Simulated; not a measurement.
The first iterations of a band of C₃H₄ClN (9 atoms, charge 0, multiplicity 1).

Level of theory: UKS r2SCAN-D4/STO-3G.

| Quantity | Value |
| --- | --- |
| movable images | 8 |
| climbing image | no |
| spring | 5.0 eV/Å² |
| optimiser | quadratic models (default) |
| start path | through a guess of the saddle point |
| force threshold | 0.05 eV/Å |
| iteration limit | 60 |
| end points | relaxed |

First end point:

```xyz
9
Properties=species:S:1:pos:R:3
Cl -1.123 -2.482 -0.820
C -0.221 -0.986 -0.425
N 1.018 -0.669 -0.819
C 0.826 0.675 -0.008
C -0.623 0.228 0.413
H 0.875 1.555 -0.673
H 1.556 0.755 0.816
H -1.449 0.838 0.010
H -0.771 0.038 1.489
```

Last end point:

```xyz
9
Properties=species:S:1:pos:R:3
Cl -1.470 -2.312 -0.605
C -0.520 -0.870 -0.164
N 0.496 -0.215 -1.038
C 0.635 0.772 0.178
C -0.340 -0.126 0.952
H 0.271 1.789 -0.064
H 1.677 0.808 0.548
H -0.021 0.298 -1.823
H -0.640 -0.190 2.000
```

| iteration | highest image above the first end (eV) | largest band force component (eV/Å) |
| --- | --- | --- |
| 1 | 8.454 | 12.380 |
| 2 | 6.259 | 3.935 |
| 3 | 5.506 | 4.067 |
| 4 | 4.890 | 1.737 |

Q: Does the band converge within its limit, and where does its top end?

A: The forces met the threshold. It ended after 12 iterations with the highest image 4.782 eV above the first end. Neighbouring images differ by up to 3.1 eV, so the band resolves the path poorly. No image climbed, so the highest image needn't sit at the top of the path. The orbitals stay closed-shell, which can raise the energy where a bond breaks towards radicals; this wasn't checked here. Limits of this set-up: minimal basis.

Time of the run: 4 min on 1 CPU thread of a shared host.
